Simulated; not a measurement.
How far each method lies from UCCSDT(Q) for CHPSi⁺, doublet

Geometry: that of the CHPSi, singlet, kept fixed.

```yaml
atoms:
  - { symbol: P, position_ang: [0.0000, -0.3007, 1.0348] }
  - { symbol: C, position_ang: [0.0000, 1.0887, 0.0781] }
  - { symbol: Si, position_ang: [0.0000, -0.2110, -1.1854] }
  - { symbol: H, position_ang: [0.0000, 2.1493, 0.3001] }
```

Basis cc-pVDZ. Correlated methods freeze the noble-gas cores, which leaves 13 electrons in 44 orbitals. R marks a restricted (for open shells ROHF) determinant, U an unrestricted one. Active spaces: frontier = (9e, 9o) about the gap.

Full CI isn't at hand for all of this; UCCSDT(Q) serves as the reference, and is uncertain by about the last step of the cluster series. The frozen core follows each run's orbitals, which can shift R against U totals by a few meV.

Unrestricted rows (U) aren't spin-pure: their determinants' ⟨S²⟩ exceeds S(S+1) by up to 0.11, so they mix in states of higher spin. For open shells CISD is restricted-active-space CI with the open shells as a complete middle space.

* UHF ⟨S²⟩: 0.857
* T1 diagnostic (RCCSD): 0.0250
* largest doubles amplitude (RCCSD): 0.075
* T1 diagnostic (UCCSD): 0.0368

```tsv
level	E − E(RHF) (eV)
UHF	-0.2373
RMP2	-8.0694
UMP2	-7.9358
RCCSD	-8.9159
UCCSD	-8.9238
RCCSD(T)	-9.3635
UCCSD(T)	-9.3587
```

Estimate how far UCCSDT(Q) in cc-pVDZ lies from RCCSD(T). The table doesn't fix it; the size of (T) and the diagnostics are the guide.

UCCSDT(Q) in cc-pVDZ lies 72 meV below RCCSD(T), which is 16 % of the (T) step (-448 meV). The diagnostics are small and the rest is a small part of (T), but (T) is large here. The miss exceeds 1 kcal/mol.

The other levels:

```
                    level  E − E(UCCSDT(Q)) (meV)  share of correlation (%)  wall time
                     CISD                    1544                     83.64       26 s
                  BCCD(T)                      70                     99.26       57 s
                   RCCSDT                      43                     99.54          –
                   UCCSDT                      42                     99.56          –
                RCCSDT(Q)                       2                     99.98    4.1 min
  CASSCF (frontier space)                    6715                     28.84          –
  MRCISD (frontier space)                     854                     90.95          –
MRCISD+Q (frontier space)                     121                     98.72       75 s
```

The correlation energy at UCCSDT(Q), counted from RHF, is -9.436 eV. That run took 4.5 min on 1 thread of Intel Xeon, shared host.

Times hold each run's SCF and search for its determinant on a shared host, so for small cases they say little of a method's own cost; they ran on 1 thread of Intel Xeon.
